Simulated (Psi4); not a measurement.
# MgCl2 (SMILES [Cl][Mg][Cl]) at B3LYP/6-31G(d) (Cartesian functions), part 2 of 2

Psi4 1.11.

### 3 The triplet

File cl2mg.py:

```python
import psi4

psi4.set_memory(1600000000)
psi4.set_num_threads(1)
psi4.core.set_output_file('cl2mg.out', False)

m = psi4.geometry("""
0 3
Cl     0.87721087     3.86033253     0.88665950
Mg    -0.00963760    -0.04006219    -0.00888171
Cl    -0.88836025    -3.94272459    -0.90253320
units bohr
symmetry c1
""")

psi4.set_options({
    'basis': '6-31G*',
    'reference': 'uks',
    'puream': False,
    'e_convergence': 1e-09,
    'd_convergence': 1e-08,
    'scf_type': 'pk',
    'dft_radial_points': 99,
    'dft_spherical_points': 590,
    'maxiter': 100,
})

energy_value, wavefunction = psi4.gradient('B3LYP', return_wfn=True)
psi4.oeprop(wavefunction, 'QUADRUPOLE', 'DIPOLE', 'WIBERG_LOWDIN_INDICES', title='B3LYP')
print('gradient / Eh bohr^-1')
print(energy_value.np.round(6))
print(f'energy = {wavefunction.energy():.10f} Eh')
for k, v in sorted(psi4.core.scalar_variables().items()):
    print(f'{k:45s} {v:18.10f}')
```

The run is started by

```
$ python cl2mg.py
```

cl2mg.out:

```text
gradient() will perform analytic gradient computation.

   => Loading Basis Set <=

    Name: 6-31G*
    Role: ORBITAL
    Keyword: BASIS

         ---------------------------------------------------------
                                   SCF
                              UKS Reference
                        1 Threads,   1525 MiB Core
         ---------------------------------------------------------

  ==> Geometry <==

    Molecular point group: c1
    Full point group: Cs

    Geometry (in Bohr), charge = 0, multiplicity = 3:

       Center              X                  Y                   Z               Mass
    ------------   -----------------  -----------------  -----------------  -----------------
         CL           1.091747687792     3.950902490675     0.000000000000    34.968852682000
         MG          -0.003103156803     0.000855039385     0.000000000000    23.985041697000
         CL          -1.089619240914    -3.951488959882    -0.000000000000    34.968852682000

  Running in c1 symmetry.

  Rotational constants: A = 180387.48777  B =      0.05123  C =      0.05123 [cm^-1]
  Rotational constants: A = 5407880835.00401  B =   1535.87020  C =   1535.86976 [MHz]
  Nuclear repulsion =  134.789972198390842

  Charge       = 0
  Multiplicity = 3
  Electrons    = 46
  Nalpha       = 24
  Nbeta        = 22

  ==> Algorithm <==

  SCF Algorithm Type is PK.
  DIIS enabled.
  MOM disabled.
  Fractional occupation disabled.
  Guess Type is SAD.
  Energy threshold   = 1.00e-09
  Density threshold  = 1.00e-08
  Integral threshold = 1.00e-12

  ==> Primary Basis <==

  Basis Set: 6-31G*
    Blend: 6-31G*
    Number of shells: 24
    Number of basis functions: 57
    Number of Cartesian functions: 57
    Spherical Harmonics?: false
    Max angular momentum: 2

  ==> DFT Potential <==

   => LibXC <=

    Version 7.1.2

   => Composite Functional: B3LYP <=

    B3LYP Hyb-GGA Exchange-Correlation Functional

    Deriv               =              1
    GGA                 =           TRUE
    Meta                =          FALSE

    Exchange Hybrid     =           TRUE
    MP2 Hybrid          =          FALSE

   => Exchange Functionals <=

    0.0800   Slater exchange
    0.7200         Becke 88

   => Exact (HF) Exchange <=

    0.2000               HF

   => Correlation Functionals <=

    0.1900   Vosko, Wilk & Nusair (VWN5_RPA)
    0.8100   Lee, Yang & Parr

   => LibXC Density Thresholds  <==

    XC_HYB_GGA_XC_B3LYP:  1.00E-15

   => Molecular Quadrature <=

    Radial Scheme          =       TREUTLER
    Pruning Scheme         =           NONE
    Nuclear Scheme         =       TREUTLER

    Blocking Scheme        =         OCTREE
    BS radius alpha        =              1
    Pruning alpha          =              1
    Radial Points          =             99
    Spherical Points       =            590
    Total Points           =         166211
    Total Blocks           =           1378
    Max Points             =            256
    Max Functions          =             51
    Weights Tolerance      =       1.00E-15

  ==> Integral Setup <==

  Using in-core PK algorithm.
   Calculation information:
      Number of atoms:                   3
      Number of AO shells:              24
      Number of primitives:             81
      Number of atomic orbitals:        57
      Number of basis functions:        57

      Integral cutoff                 1.00e-12
      Number of threads:                 1

  Performing in-core PK
  Using 2734062 doubles for integral storage.
  We computed 36993 shell quartets total.
  Whereas there are 45150 unique shell quartets.

  ==> DiskJK: Disk-Based J/K Matrices <==

    J tasked:                  Yes
    K tasked:                  Yes
    wK tasked:                  No
    Memory [MiB]:              943
    Schwarz Cutoff:          1E-12

  Cached 100.0% of DFT collocation blocks in 0.197 [GiB].

  Minimum eigenvalue in the overlap matrix is 1.9261534175E-02.
  Reciprocal condition number of the overlap matrix is 3.7102471353E-03.
    Using symmetric orthogonalization.

  ==> Pre-Iterations <==

  SCF Guess: Superposition of Atomic Densities via on-the-fly atomic UHF (no occupation information).

   -------------------------
    Irrep   Nso     Nmo
   -------------------------
     A         57      57
   -------------------------
    Total      57      57
   -------------------------

  ==> Iterations <==

                        Total Energy        Delta E     RMS |[F,P]|

   @UKS iter SAD: -1120.22774497723935   -1.12023e+03   0.00000e+00
   @UKS iter   1: -1120.38309808299186   -1.55353e-01   4.92789e-03 ADIIS/DIIS
   @UKS iter   2: -1120.40256330644911   -1.94652e-02   3.90499e-03 ADIIS/DIIS
   @UKS iter   3: -1120.42983623045984   -2.72729e-02   2.53475e-04 ADIIS/DIIS
   @UKS iter   4: -1120.42991187875805   -7.56483e-05   1.56774e-04 ADIIS/DIIS
   @UKS iter   5: -1120.42889095106398    1.02093e-03   5.78659e-04 ADIIS/DIIS
   @UKS iter   6: -1120.42997831889988   -1.08737e-03   2.63616e-05 DIIS
   @UKS iter   7: -1120.42998048718277   -2.16828e-06   1.03516e-06 DIIS
   @UKS iter   8: -1120.42998049201742   -4.83465e-09   1.32363e-07 DIIS
   @UKS iter   9: -1120.42998049216067   -1.43245e-10   4.30934e-08 DIIS
   @UKS iter  10: -1120.42998049219159   -3.09228e-11   2.53253e-08 DIIS
   @UKS iter  11: -1120.42998049220841   -1.68257e-11   1.49322e-08 DIIS
   @UKS iter  12: -1120.42998049222024   -1.18234e-11   3.09490e-09 DIIS
  Energy and wave function converged.

  ==> Post-Iterations <==

   Electrons on quadrature grid:
      Nalpha   =   23.9999996984 ; deviation = -3.016e-07
      Nbeta    =   21.9999997491 ; deviation = -2.509e-07
      Ntotal   =   45.9999994475 ; deviation = -5.525e-07

   @Spin Contamination Metric:   3.331395332E-03
   @S^2 Expected:                2.000000000E+00
   @S^2 Observed:                2.003331395E+00
   @S   Expected:                1.000000000E+00
   @S   Observed:                1.000000000E+00

    Orbital Energies [Eh]
    ---------------------

    Alpha Occupied:

       1A   -101.575258     2A   -101.575258     3A    -46.854682
       4A     -9.493869     5A     -9.493844     6A     -7.258916
       7A     -7.258894     8A     -7.249672     9A     -7.249610
      10A     -7.247197    11A     -7.247176    12A     -3.144103
      13A     -1.888677    14A     -1.887357    15A     -1.887005
      16A     -0.850219    17A     -0.847017    18A     -0.412997
      19A     -0.391481    20A     -0.389915    21A     -0.387306
      22A     -0.362929    23A     -0.359668    24A     -0.133113

    Alpha Virtual:

      25A     -0.037910    26A     -0.031895    27A      0.038287
      28A      0.101048    29A      0.127703    30A      0.131406
      31A      0.240713    32A      0.240752    33A      0.254939
      34A      0.257301    35A      0.265200    36A      0.283527
      37A      0.414613    38A      0.430575    39A      0.436692
      40A      0.448880    41A      0.486341    42A      0.502069
      43A      0.611823    44A      0.653737    45A      0.815372
      46A      0.815436    47A      0.826298    48A      0.826631
      49A      0.835960    50A      0.858591    51A      0.881058
      52A      0.980390    53A      1.000627    54A      1.149198
      55A      1.327884    56A      4.195483    57A      4.241406

    Beta Occupied:

       1A   -101.570923     2A   -101.570922     3A    -46.853065
       4A     -9.489672     5A     -9.489649     6A     -7.247369
       7A     -7.247347     8A     -7.245673     9A     -7.245612
      10A     -7.244636    11A     -7.244616    12A     -3.141043
      13A     -1.886945    14A     -1.885196    15A     -1.884743
      16A     -0.820778    17A     -0.816958    18A     -0.398168
      19A     -0.377130    20A     -0.352807    21A     -0.350256
      22A     -0.322704

    Beta Virtual:

      23A     -0.294889    24A     -0.065138    25A     -0.007296
      26A     -0.005806    27A      0.041566    28A      0.115586
      29A      0.143540    30A      0.146336    31A      0.269731
      32A      0.272700    33A      0.273164    34A      0.276086
      35A      0.276111    36A      0.294752    37A      0.435421
      38A      0.436489    39A      0.446244    40A      0.458993
      41A      0.507793    42A      0.508433    43A      0.622035
      44A      0.674008    45A      0.846863    46A      0.847949
      47A      0.858156    48A      0.859218    49A      0.868432
      50A      0.870181    51A      0.891343    52A      1.009957
      53A      1.010382    54A      1.165413    55A      1.341223
      56A      4.207900    57A      4.253618

    Final Occupation by Irrep:
              A
    DOCC [    22 ]
    SOCC [     2 ]
    NA   [    24 ]
    NB   [    22 ]

  @UKS Final Energy: -1120.42998049222024

   => Energetics <=

    Nuclear Repulsion Energy =            134.7899721983908421
    One-Electron Energy =               -1818.4687770261220976
    Two-Electron Energy =                 622.0654117762006763
    DFT Exchange-Correlation Energy =     -58.8165874406898652
    Empirical Dispersion Energy =           0.0000000000000000
    VV10 Nonlocal Energy =                  0.0000000000000000
    Total Energy =                      -1120.4299804922204657

  UHF NO Occupations:
  HONO-2 :   22  A 1.9989239
  HONO-1 :   23  A 1.0000000
  HONO-0 :   24  A 1.0000000
  LUNO+0 :   25  A 0.0010761
  LUNO+1 :   26  A 0.0002000
  LUNO+2 :   27  A 0.0001800
  LUNO+3 :   28  A 0.0000765

Computation Completed

Properties will be evaluated at   0.000000,   0.000000,   0.000000 [a0]

Properties computed using the SCF density matrix

 Multipole Moments:

 ------------------------------------------------------------------------------------
     Multipole            Electronic (a.u.)      Nuclear  (a.u.)        Total (a.u.)
 ------------------------------------------------------------------------------------

 L = 1.  Multiply by 2.5417464519 to convert [e a0] to [Debye]
 Dipole X            :          0.0046345           -0.0010543            0.0035802
 Dipole Y            :         -0.0012760            0.0002905           -0.0009855
 Dipole Z            :         -0.0000000            0.0000000           -0.0000000
 Magnitude           :                                                    0.0037133

 ------------------------------------------------------------------------------------

	total time  =          7 seconds =       0.12 minutes

         ------------------------------------------------------------
                                   SCF GRAD
         ------------------------------------------------------------

  ==> Geometry <==

    Molecular point group: c1
    Full point group: Cs

    Geometry (in Bohr), charge = 0, multiplicity = 3:

       Center              X                  Y                   Z               Mass
    ------------   -----------------  -----------------  -----------------  -----------------
         CL           1.091747687792     3.950902490675     0.000000000000    34.968852682000
         MG          -0.003103156803     0.000855039385     0.000000000000    23.985041697000
         CL          -1.089619240914    -3.951488959882    -0.000000000000    34.968852682000

  Nuclear repulsion =  134.789972198390842

  ==> Basis Set <==

  Basis Set: 6-31G*
    Blend: 6-31G*
    Number of shells: 24
    Number of basis functions: 57
    Number of Cartesian functions: 57
    Spherical Harmonics?: false
    Max angular momentum: 2

  ==> DirectJKGrad: Integral-Direct SCF Gradients <==

    Gradient:                    1
    J tasked:                  Yes
    K tasked:                  Yes
    wK tasked:                  No
    Integrals threads:           1
    Schwarz Cutoff:          1E-12

  ==> DFT Potential <==

   => LibXC <=

    Version 7.1.2

   => Composite Functional: B3LYP <=

    B3LYP Hyb-GGA Exchange-Correlation Functional

    Deriv               =              1
    GGA                 =           TRUE
    Meta                =          FALSE

    Exchange Hybrid     =           TRUE
    MP2 Hybrid          =          FALSE

   => Exchange Functionals <=

    0.0800   Slater exchange
    0.7200         Becke 88

   => Exact (HF) Exchange <=

    0.2000               HF

   => Correlation Functionals <=

    0.1900   Vosko, Wilk & Nusair (VWN5_RPA)
    0.8100   Lee, Yang & Parr

   => LibXC Density Thresholds  <==

    XC_HYB_GGA_XC_B3LYP:  1.00E-15

   => Molecular Quadrature <=

    Radial Scheme          =       TREUTLER
    Pruning Scheme         =           NONE
    Nuclear Scheme         =       TREUTLER

    Blocking Scheme        =         OCTREE
    BS radius alpha        =              1
    Pruning alpha          =              1
    Radial Points          =             99
    Spherical Points       =            590
    Total Points           =         166211
    Total Blocks           =           1378
    Max Points             =            256
    Max Functions          =             51
    Weights Tolerance      =       1.00E-15

  -Total Gradient:
     Atom            X                  Y                   Z
    ------   -----------------  -----------------  -----------------
       1       -0.013906506007    -0.050015461383     0.000000000000
       2        0.000186458660    -0.000051885634    -0.000000000000
       3        0.013720221950     0.050067298575     0.000000000000

	total time  =          2 seconds =       0.03 minutes

Properties will be evaluated at   0.000000,   0.000000,   0.000000 [a0]

Properties computed using the B3LYP density matrix

 Multipole Moments:

 ------------------------------------------------------------------------------------
     Multipole            Electronic (a.u.)      Nuclear  (a.u.)        Total (a.u.)
 ------------------------------------------------------------------------------------

 L = 1.  Multiply by 2.5417464519 to convert [e a0] to [Debye]
 Dipole X            :          0.0046345           -0.0010543            0.0035802
 Dipole Y            :         -0.0012760            0.0002905           -0.0009855
 Dipole Z            :         -0.0000000            0.0000000           -0.0000000
 Magnitude           :                                                    0.0037133

 L = 2.  Multiply by 1.3450342976 to convert [e a0^2] to [Debye ang]
 Quadrupole XX       :        -67.4122196           40.4462283          -26.9659913
 Quadrupole XY       :       -147.4661203          146.5230882           -0.9430321
 Quadrupole XZ       :         -0.0000001            0.0000000           -0.0000001
 Quadrupole YY       :       -560.9282122          530.8062321          -30.1219800
 Quadrupole YZ       :          0.0000000            0.0000000            0.0000000
 Quadrupole ZZ       :        -28.2209561            0.0000000          -28.2209561
 Traceless XX        :        151.4415764         -149.9712585            1.4703179
 Traceless YY        :       -342.0744162          340.3887453           -1.6856709
 Traceless ZZ        :        190.6328399         -190.4174868            0.2153530

 ------------------------------------------------------------------------------------

  Wiberg Bond Indices using Orthogonal Lowdin Orbitals:

  Total Bond Index:
  Irrep: 1 Size: 3 x 3

                 1                   2                   3

    1     0.00000000000000     1.15781675705818     0.44374398659846
    2     1.15781675705818     0.00000000000000     1.15789443380896
    3     0.44374398659846     1.15789443380896     0.00000000000000

  Alpha Contribution:
  Irrep: 1 Size: 3 x 3

                 1                   2                   3

    1     0.00000000000000     0.56905188831586     0.00639353525224
    2     0.56905188831586     0.00000000000000     0.56907146414064
    3     0.00639353525224     0.56907146414064     0.00000000000000

  Beta Contribution:
  Irrep: 1 Size: 3 x 3

                 1                   2                   3

    1     0.00000000000000     0.58876486874231     0.43735045134622
    2     0.58876486874231     0.00000000000000     0.58882296966832
    3     0.43735045134622     0.58882296966832     0.00000000000000

  Atomic Valences:

 #  #
 Irrep: 1
      1:    1.601560743656635
      2:    2.315711190867134
      3:    1.601638420407419
```

The script printed:

```text
gradient / Eh bohr^-1
[[-1.3907e-02 -5.0015e-02  0.0000e+00]
 [ 1.8600e-04 -5.2000e-05 -0.0000e+00]
 [ 1.3720e-02  5.0067e-02  0.0000e+00]]
energy = -1120.4299804922 Eh
CURRENT ENERGY                                  -1120.4299804922
CURRENT REFERENCE ENERGY                        -1120.4299804922
DD SOLVATION ENERGY                                 0.0000000000
DFT FUNCTIONAL TOTAL ENERGY                     -1120.4299804922
DFT TOTAL ENERGY                                -1120.4299804922
DFT VV10 ENERGY                                     0.0000000000
DFT XC ENERGY                                     -58.8165874407
GRID ELECTRONS ALPHA                               23.9999996984
GRID ELECTRONS BETA                                21.9999997491
GRID ELECTRONS TOTAL                               45.9999994475
NUCLEAR REPULSION ENERGY                          134.7899721984
ONE-ELECTRON ENERGY                             -1818.4687770261
PCM POLARIZATION ENERGY                             0.0000000000
PE ENERGY                                           0.0000000000
SCF ITERATION ENERGY                            -1120.4299804922
SCF ITERATIONS                                     12.0000000000
SCF TOTAL ENERGY                                -1120.4299804922
TWO-ELECTRON ENERGY                               622.0654117762
XC GRID RADIAL POINTS                              99.0000000000
XC GRID SPHERICAL POINTS                          590.0000000000
XC GRID TOTAL POINTS                           166211.0000000000
```

It took 11 s on 1 thread of AMD EPYC 7B13 (Zen 3), shared host; peak memory 0.43 GiB.

### 4 Outcome

This closing draws on all 2 parts.

Level: B3LYP/6-31G* (Cartesian functions).

| quantity | value |
| --- | --- |
| singlet: total energy | -1120.63040 Eh |
| singlet: dipole moment | 0.01 D |
| singlet: HOMO energy | -8.64 eV |
| singlet: LUMO energy | -2.06 eV |
| singlet: HOMO–LUMO gap | 6.58 eV |
| singlet: largest force on an atom | 0.324 eV/Å |
| triplet: total energy | -1120.42998 Eh |
| triplet: dipole moment | 0.01 D |
| triplet: HOMO energy (highest over α and β) | -3.62 eV |
| triplet: ⟨S²⟩ | 2.003 |
| triplet: largest force on an atom | 2.669 eV/Å |
| vertical energy of the triplet above the singlet | 5.454 eV |

In words: At this shape the triplet lies 5.45 eV (526 kJ/mol) above the singlet. The largest force (singlet) is 0.32 eV/Å: the shape isn't a stationary point for this species at this level. Mulliken charges (singlet) run from -0.26 on Cl1 to +0.52 on Mg2.
